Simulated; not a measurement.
# doublet BH3S+: levels of theory compared

Wanted: a comparison of 3 runs (U-r2SCAN0/STO-3G, U-wB97X/STO-3G, UMP2/STO-3G) of doublet BH3S+. 

The calculation is run with an electronic-structure code.

54 further runs of the same task are left out: 2 that didn't finish, 52 set aside as unsound or not needed.

## Step 1: The molecule

BH3S+: 5 atoms, total charge +1, spin state doublet. As SMILES of the parent species, `BS`. The shape is that of a PBE0-D4/def2-TZVP optimisation. That shape belongs to the parent species and isn't relaxed for this state.

Bond lengths: B1–S2 1.765 Å, B1–H3 1.192 Å, B1–H4 1.190 Å, S2–H5 1.344 Å. Angles: B1–S2–H5 99.2°, S2–B1–H3 115.8°, S2–B1–H4 121.4°, H3–B1–H4 122.7°.

## Step 2: The energy at U-r2SCAN0/STO-3G (run 1)

Contents of job.yaml:

```yaml
crystal:
  periodic: [false, false, false]
  atoms:
    - symbol: B
      position_ang: [-0.392100, -0.421000, 0.088100]
    - symbol: S
      position_ang: [0.161700, 1.236900, -0.154300]
    - symbol: H
      position_ang: [-1.562900, -0.556400, 0.264200]
    - symbol: H
      position_ang: [0.367100, -1.337600, 0.074200]
    - symbol: H
      position_ang: [1.476100, 1.004400, -0.313600]
basis:
  gaussian: {orbitals: STO-3G}
total_charge: 1
magnetization: {spin_polarized: true, initial_magnetization: 1}
hamiltonian: {xc: {name: r2SCAN0}}
accuracy: high
```

On the command line:

```
$ dft run job.yaml --threads 1 --pin off --max-ram 2610MiB --events-out events.jsonl --progress --plain --runs-dir runs
```

Log:

```text
Warning: RAYON_NUM_THREADS=1 ignored (pool sized by the plan → 1); use --threads N
Functional definition: r2SCAN0
  name "r2SCAN0"
  parameter a = 0.25
  parameter k0 = 0.174
  parameter k1 = 0.065
  parameter a1 = 4.9479
  exchange = (1 - a)*r2scan_x(k0 = k0, k1 = k1, a1 = a1) + a*exact_x
  correlation = r2scan_c
287 factors; integrals over basis functions are off by at most 2.4e-8 eV
mean field evaluation 1: about -11422.2101 eV, gradient 5.8e0 eV
mean field evaluation 2: about -11422.5672 eV, gradient 1.7e0 eV
mean field evaluation 4: about -11422.5952 eV, gradient 1.4e-1 eV
mean field evaluation 8: about -11422.5613 eV, gradient 1.3e-3 eV
mean field evaluation 16: about -11422.5613 eV, gradient 5.8e-7 eV
mean field -11422.56132714 eV, -419.7713862821 hartree, gradient 1.9e-8 eV, S^2 0.752192; 2 other end points of the search recorded, 0 dependent functions left out
reference -11422.56132771 eV, -419.7713863031 hartree; 12, 11 occupied and 5, 6 virtual orbitals, 287 factors
Total energy: -11422.56132771 eV, -419.7713863031 hartree
```

Wall time 3.9 s (1 thread of Arm Neoverse V1, shared host); peak memory 0.21 GiB.

## Step 3: The energy at U-wB97X/STO-3G (run 2)

Contents of run.yaml:

```yaml
crystal:
  periodic: [false, false, false]
  atoms:
    - symbol: B
      position_ang: [-0.392100, -0.421000, 0.088100]
    - symbol: S
      position_ang: [0.161700, 1.236900, -0.154300]
    - symbol: H
      position_ang: [-1.562900, -0.556400, 0.264200]
    - symbol: H
      position_ang: [0.367100, -1.337600, 0.074200]
    - symbol: H
      position_ang: [1.476100, 1.004400, -0.313600]
basis:
  gaussian: {orbitals: STO-3G}
total_charge: 1
magnetization: {spin_polarized: true, initial_magnetization: 1}
hamiltonian: {xc: {name: wB97X}}
accuracy: high
```

On the command line:

```
$ dft run run.yaml --threads 1 --pin off --max-ram 2610MiB --events-out events.jsonl --progress --plain --runs-dir runs
```

Log (excerpt; [...] marks lines left out):

```text
Warning: RAYON_NUM_THREADS=1 ignored (pool sized by the plan → 1); use --threads N
Functional definition: wB97X
  name "wB97X"
[...]
      + exact_x_lr(omega)
[...]
      + integral(e_c_pw_opposite_spin*poly(b97_u_opposite, 1, cos1, cos2, cos3, cos4))
287 factors; integrals over basis functions are off by at most 2.4e-8 eV
130 factors; integrals over basis functions are off by at most 1.2e-9 eV
[...]
mean field -11423.20621442 eV, -419.7950854526 hartree, gradient 9.1e-8 eV, S^2 0.751300; 2 other end points of the search recorded, 0 dependent functions left out
reference -11423.20621294 eV, -419.7950853984 hartree; 12, 11 occupied and 5, 6 virtual orbitals, 287 factors
Total energy: -11423.20621294 eV, -419.7950853984 hartree
```

Run time: 8.4 s. Hardware: 1 thread of Arm Neoverse V1, shared host; peak memory 0.36 GiB.

## Step 4: The energy at UMP2/STO-3G (run 3)

Contents of molecule.yaml:

```yaml
basis:
  gaussian: {orbitals: STO-3G}
crystal:
  periodic: [false, false, false]
  atoms:
    - {symbol: B, position_ang: [-0.392100, -0.421000, 0.088100]}
    - {symbol: S, position_ang: [0.161700, 1.236900, -0.154300]}
    - {symbol: H, position_ang: [-1.562900, -0.556400, 0.264200]}
    - {symbol: H, position_ang: [0.367100, -1.337600, 0.074200]}
    - {symbol: H, position_ang: [1.476100, 1.004400, -0.313600]}
total_charge: 1
magnetization: {spin_polarized: true, initial_magnetization: 1}
correlation: {method: mp2, frozen_orbitals: {B: 1, H: 0, S: 5}}
accuracy: high
```

On the command line:

```
$ dft run molecule.yaml --threads 1 --pin off --max-ram 2610MiB --events-out events.jsonl --progress --plain --runs-dir runs
```

Log:

```text
Warning: RAYON_NUM_THREADS=1 ignored (pool sized by the plan → 1); use --threads N
Functional definition: HF
  name "HF"
  exchange = exact_x
  correlation = 0
287 factors; integrals over basis functions are off by at most 2.4e-8 eV
mean field evaluation 1: about -11401.6799 eV, gradient 7.7e0 eV
mean field evaluation 2: about -11401.6978 eV, gradient 7.7e0 eV
mean field evaluation 4: about -11402.3102 eV, gradient 4.0e-1 eV
mean field evaluation 8: about -11402.3135 eV, gradient 3.8e-7 eV
mean field -11402.31348178 eV, -419.0272916898 hartree, gradient 3.8e-8 eV, S^2 0.754940; 0 other end points of the search recorded, 0 dependent functions left out
6 core orbitals not correlated: weight in the atoms' cores, before any rotation towards them, 1.000 or more for the frozen orbitals, at most 0.000 for the correlated occupied ones
reference -11402.31348178 eV, -419.0272916898 hartree; 6, 5 occupied and 5, 6 virtual orbitals, 287 factors
second order -1.45170885 eV of doubles, -0.00000000 eV of singles
Total energy: -11403.76519063 eV, -419.0806410059 hartree
```

Wall time 0.1 s (1 thread of Arm Neoverse V1, shared host).

## Step 5: All runs side by side

| run | level | frozen core orbitals | energy (Eh) | ⟨S²⟩ | wall time |
| --- | --- | --- | --- | --- | --- |
| 1 | U-r2SCAN0/STO-3G | – | -419.771386 | 0.752 | 3.9 s |
| 2 | U-wB97X/STO-3G | – | -419.795085 | 0.751 | 8.4 s |
| 3 | UMP2/STO-3G | 6 | -419.080641 | 0.755 | 0.1 s |

## Step 6: What came out

| quantity | value |
| --- | --- |
| run 3: total energy | -419.08064 Eh |
| run 3: correlation energy (6 core orbitals frozen) | -53.3 mEh |
| run 3: ⟨S²⟩ of the reference determinant | 0.755 |

Totals of different functionals can't be ranked against each other. In runs 1, 2, 3 the basis is minimal, so the values are rough. All runs together took 12 s, the longest 8.4 s.
